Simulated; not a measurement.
The first iterations of a band of AlH$_{5}$OSi (8 atoms, charge 0, multiplicity 1).

Computed with an electronic-structure code, RKS PBE0-D4/def2-SVP.

```json
{
  "movable images": "7",
  "climbing image": "yes",
  "spring": "5.0 eV/Å²",
  "optimiser": "quadratic models (default)",
  "start path": "through a guess of the saddle point",
  "force threshold": "0.05 eV/Å",
  "iteration limit": "60",
  "end points": "relaxed"
}
```

Image 0:

```xyz
8
Properties=species:S:1:pos:R:3
Al 0.135 0.146 0.429
H -0.057 0.600 1.933
O 1.530 -0.740 0.035
Si 2.895 -1.592 -0.314
H 2.538 -2.933 -0.871
H 3.717 -0.857 -1.323
H 3.721 -1.793 0.916
H -0.893 0.467 -0.731
```

Image 8:

```xyz
8
Properties=species:S:1:pos:R:3
Al -0.320 0.260 -0.191
H 1.449 -0.289 1.831
O 1.196 -0.351 0.901
Si 2.262 -1.211 -0.230
H 1.832 -2.562 -0.697
H 3.070 -0.392 -1.180
H 3.271 -1.543 0.864
H 0.827 -0.614 -1.222
```

| iteration | highest image above the first end (eV) | largest band force component (eV/Å) |
| --- | --- | --- |
| 1 | 8.965 | 26.511 |
| 2 | 4.342 | 10.621 |
| 3 | 3.324 | 5.555 |
| 4 | 2.808 | 2.506 |
| 5 | 3.137 | 2.096 |
| 6 | 3.334 | 1.784 |
| 7 | 2.929 | 1.954 |
| 8 | 2.887 | 1.121 |
| 9 | 2.716 | 0.542 |
| 10 | 3.065 | 1.934 |
| 11 | 3.143 | 0.837 |
| 12 | 3.219 | 0.811 |
| 13 | 3.192 | 0.681 |
| 14 | 3.187 | 0.358 |

Q: Does the band converge within its limit, and where does its top end?

A: It converged. It ended after 42 iterations with the highest image 3.166 eV above the first end. Neighbouring images differ by up to 2.5 eV, so the band resolves the path poorly. A vibrational analysis at the climbing image gives one clearly imaginary mode, 1494i cm⁻¹: a first-order saddle point. The orbitals stay closed-shell, which can raise the energy where a bond breaks towards radicals; this wasn't checked here.

Time of the run: 10 min on 1 thread of Arm Neoverse V1, on a shared host, peak memory 0.15 GiB.
